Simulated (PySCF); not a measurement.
C₅H₈.
Structure used (PBE0-D3(BJ)/def2-SVP), in Å, numbered top down from 1:
```
atom  x, y, z in Å
C1     2.256   -0.760   -0.744
C2     1.030   -0.559   -0.239
C3     0.261    0.657   -0.438
C4    -0.970    0.920    0.039
C5    -1.828    0.033    0.877
H6     2.753    0.005   -1.350
H7     2.802   -1.691   -0.570
H8     0.575   -1.354    0.362
H9     0.748    1.431   -1.043
H10   -1.404    1.896   -0.210
H11   -2.071    0.519    1.837
H12   -1.361   -0.936    1.099
H13   -2.792   -0.163    0.378
```

Computed with PySCF, PBE0-D3(BJ)/def2-SVP geometry optimisation, gas phase.

Take the most abundant isotopes and a rigid rotor. The values belong to one conformer with, in the numbering `[CH2:1]=[CH:2]/[CH:3]=[CH:4]\[CH3:5]`, C1–C2–C3–C4 180°.

(1) Give the principal moments of inertia and the rotational constants in GHz.

(2) What kind of rotor is it?

(3) Is it planar, by Δ = Ic − Ia − Ib?

(4) List the rotational levels J(Ka,Kc) to J = 5 (MHz).

(5) Predict some low-J microwave lines.

Results:

(1) Ia = 31.77, Ib = 191.41, Ic = 220.05 u·Å²; 505379 MHz·u·Å²/I gives 15906, 2640 and 2297 MHz, that is A = 15.906, B = 2.6402, C = 2.2967 GHz.

(2) A near-prolate asymmetric top: κ = (2 × 2640 − 15906 − 2297)/(15906 − 2297) = -0.95.

(3) Not planar: Δ = Ic − Ia − Ib = -3.14 u·Å². For a rigid frame Δ = −2 Σ m c², so Σ m c² = 1.57 u·Å² lies off the ab plane, practically all of it from hydrogen. The atom farthest from that plane is 0.89 Å away.

(4) Above 0(0,0):
J = 1: 1(0,1) 4937, 1(1,1) 18202, 1(1,0) 18546
J = 2: 2(0,2) 14804, 2(1,2) 27732, 2(1,1) 28763, 2(2,1) 68559, 2(2,0) 68566
J = 3: 3(0,3) 29588, 3(1,3) 42024, 3(1,2) 44085, 3(2,2) 83370, 3(2,1) 83403, 3(3,1) 150559, 3(3,0) 150559
J = 4: 4(0,4) 49270, 4(1,4) 61071, 4(1,3) 64506, 4(2,3) 103112, 4(2,2) 103211, 4(3,2) 170320, 4(3,1) 170320, 4(4,1) 264368, 4(4,0) 264368
J = 5: 5(0,5) 73824, 5(1,5) 84869, 5(1,4) 90020, 5(2,4) 127782, 5(2,3) 128012, 5(3,3) 195026, 5(3,2) 195028, 5(4,2) 289067, 5(4,1) 289067, 5(5,1) 409987, 5(5,0) 409987

(5) The dipole components are |μa| = 0.57 D, |μb| = 0.18 D, |μc| = 0.00 D; the mirror of this Cs structure is the ab plane, so μc vanishes by symmetry and there are no c-type lines. Intensities carry the squares of the components, which stand as 1.00 : 0.10 (a : b). Some lines, for components of 0.1 D or more:

```tsv
type	branch	J(Ka,Kc)	MHz	lower level (cm⁻¹)
a	Q	3(1,2) ← 3(1,3)	2061	1.402
a	R	2(0,2) ← 1(0,1)	9867	0.165
a	R	3(1,3) ← 2(1,2)	14291	0.925
a	R	3(0,3) ← 2(0,2)	14784	0.494
a	R	3(2,2) ← 2(2,1)	14811	2.287
a	R	4(1,4) ← 3(1,3)	19047	1.402
a	R	4(0,4) ← 3(0,3)	19682	0.987
a	R	4(2,2) ← 3(2,1)	19808	2.782
b	R	3(1,3) ← 2(0,2)	27220	0.494
b	Q	3(2,1) ← 3(1,2)	39318	1.471
b	Q	3(2,2) ← 3(1,3)	41346	1.402
b	R	3(2,2) ← 2(1,1)	54607	0.959
b	Q	3(3,1) ← 3(2,2)	67190	2.781
b	Q	4(3,2) ← 4(2,3)	67208	3.439
b	R	3(3,1) ← 2(2,0)	81994	2.287
b	R	4(3,2) ← 3(2,1)	86917	2.782
b	R	4(3,1) ← 3(2,2)	86951	2.781
b	Q	4(4,0) ← 4(3,1)	94047	5.681
b	R	4(4,0) ← 3(3,1)	113808	5.022
```

Whether it is a minimum is left open (no frequencies). Zero-point vibration and centrifugal distortion are left out. A rigid rotor knows nothing of internal rotation, which can split or shift real lines.

Time: 20 s wall. Hardware: one thread, Arm Neoverse V2, no GPU, on a shared host. That covers the optimisation of the geometry.
